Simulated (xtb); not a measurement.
**GFN1-xTB run of C2H3FOS2 (SMILES FC1(S)OCS1)**

We compute a structure relaxation of C2H3FOS2. 

Program for the calculation: xtb 6.7.1.

10 further runs of the same task are left out: 10 set aside as unsound or not needed.

## 1. The molecule

C2H3FOS2: 9 atoms, total charge 0, spin state singlet. SMILES: `FC1(S)OCS1`. Geometry: relaxed at GFN2-xTB. This is one conformer, not always the lowest. The run starts from this shape.

Bond lengths: F1–C2 1.356 Å, C2–S3 1.828 Å, C2–O4 1.374 Å, O4–C5 1.414 Å, C2–S6 1.829 Å, C5–S6 1.832 Å, S3–H7 1.331 Å, C5–H8 1.091 Å, C5–H9 1.092 Å. Some angles: F1–C2–S3 108.4°, F1–C2–O4 110.9°, F1–C2–S6 113.4°, S3–C2–O4 114.2°, S3–C2–S6 114.1°, O4–C2–S6 95.5°, C2–O4–C5 99.5°, O4–C5–S6 94.0°, C2–S6–C5 71.1°, C2–S3–H7 94.2°.

## 2. A structure relaxation at GFN1-xTB

Input file mol.xyz:

```xyz
9
start
F     -1.12515     1.50848    -0.44568
C     -0.57474     0.42045     0.14812
S     -0.99436     0.45853     1.92713
O      0.77263     0.35110    -0.11073
C      0.81115    -0.87229    -0.81888
S     -0.99460    -1.15285    -0.68483
H     -0.44392     1.65317     2.13104
H      1.40158    -1.62754    -0.29728
H      1.14742    -0.73905    -1.84889
```

The run is started by

```console
$ xtb mol.xyz --gfn 1 --uhf 0 -o vtight -P 1 > xtb.out
```

Standard output:

```text
* xtb version 6.7.1
[...]
          :  # basis functions                  42          :
[...]
          :  # electrons                        36          :
[...]
          :  Hamiltonian                  GFN1-xTB          :
[...]
          :  net charge                          0          :
          :  unpaired electrons                  0          :
[...]
   *** convergence criteria satisfied after 10 iterations ***
[...]
   *** GEOMETRY OPTIMIZATION CONVERGED AFTER 14 ITERATIONS ***
[...]
   *** convergence criteria satisfied after 3 iterations ***
[...]
         ::                     SUMMARY                     ::
         :::::::::::::::::::::::::::::::::::::::::::::::::::::
         :: total energy             -23.061053388818 Eh    ::
         :: gradient norm              0.000038851791 Eh/a0 ::
         :: HOMO-LUMO gap              4.662080636146 eV    ::
         ::.................................................::
         :: SCC energy               -23.147528026317 Eh    ::
         :: -> electrostatic           0.069481398140 Eh    ::
         :: repulsion energy           0.090055119389 Eh    ::
         :: dispersion energy         -0.003580481890 Eh    ::
         :: halogen bond corr.         0.000000000000 Eh    ::
         :: add. restraining           0.000000000000 Eh    ::
         :: total charge              -0.000000000000 e     ::
         :::::::::::::::::::::::::::::::::::::::::::::::::::::
[...]
        18        2.0000           -0.4261191             -11.5953 (HOMO)
        19                         -0.2547908              -6.9332 (LUMO)
[...]
     #   Z sym  total        # sym  WBO       # sym  WBO       # sym  WBO
 ---------------------------------------------------------------------------
     1   9 F    1.033 --     2 C    0.904
     2   6 C    3.831 --     4 O    0.983     3 S    0.972     6 S    0.958
                             1 F    0.904
     3  16 S    2.037 --     2 C    0.972     7 H    0.962
     4   8 O    2.044 --     2 C    0.983     5 C    0.941
     5   6 C    3.897 --     6 S    0.980     8 H    0.980     9 H    0.978
                             4 O    0.941
     6  16 S    2.055 --     5 C    0.980     2 C    0.958
     7   1 H    0.984 --     3 S    0.962
     8   1 H    1.019 --     5 C    0.980
     9   1 H    1.018 --     5 C    0.978
 ---------------------------------------------------------------------------
[...]
          | TOTAL ENERGY              -23.061053388818 Eh   |
          | GRADIENT NORM               0.000038851791 Eh/α |
          | HOMO-LUMO GAP               4.662080636146 eV   |
           -------------------------------------------------
[...]
```

Standard error:

```text
normal termination of xtb
```

Wall time 0.26 s (1 thread of Intel Xeon at 2.70GHz, shared host).

Steps, from the record of the run:

```csv
step,energy from the first frame kept (eV)
0,0.0000
1,-0.0189
2,-0.0260
3,-0.0267
4,-0.0273
5,-0.0275
6,-0.0277
7,-0.0277
8,-0.0277
9,-0.0277
10,-0.0277
11,-0.0277
12,-0.0277
13,-0.0277
```

After the run. Bond lengths: F1–C2 1.363 Å, C2–S3 1.790 Å, C2–O4 1.390 Å, O4–C5 1.420 Å, C2–S6 1.812 Å, C5–S6 1.822 Å, S3–H7 1.327 Å, C5–H8 1.094 Å, C5–H9 1.095 Å. Some angles: F1–C2–S3 108.6°, F1–C2–O4 109.4°, F1–C2–S6 112.5°, S3–C2–O4 115.6°, S3–C2–S6 115.4°, O4–C2–S6 94.8°, C2–O4–C5 99.5°, O4–C5–S6 93.3°, C2–S6–C5 72.3°, C2–S3–H7 94.6°.

## 3. What came out

At GFN1-xTB:

```
               quantity         value
total energy at the end  -23.06105 Eh
          dipole moment        1.66 D
            HOMO energy     -11.60 eV
            LUMO energy      -6.93 eV
          HOMO–LUMO gap       4.66 eV
      dispersion energy  -9.40 kJ/mol
```

What this shows: At the final geometry: Bond lengths: F1–C2 1.363 Å, C2–S3 1.790 Å, C2–O4 1.390 Å, O4–C5 1.420 Å, C2–S6 1.812 Å, C5–S6 1.822 Å, S3–H7 1.327 Å, C5–H8 1.094 Å, C5–H9 1.095 Å. Some angles: F1–C2–S3 108.6°, F1–C2–O4 109.4°, F1–C2–S6 112.5°, S3–C2–O4 115.6°, S3–C2–S6 115.4°, O4–C2–S6 94.8°, C2–O4–C5 99.5°, O4–C5–S6 93.3°, C2–S6–C5 72.3°, C2–S3–H7 94.6°. The optimisation took 14 steps and changed the energy by -0.028 eV. Mulliken charges run from -0.45 on O4 to +0.53 on C2.
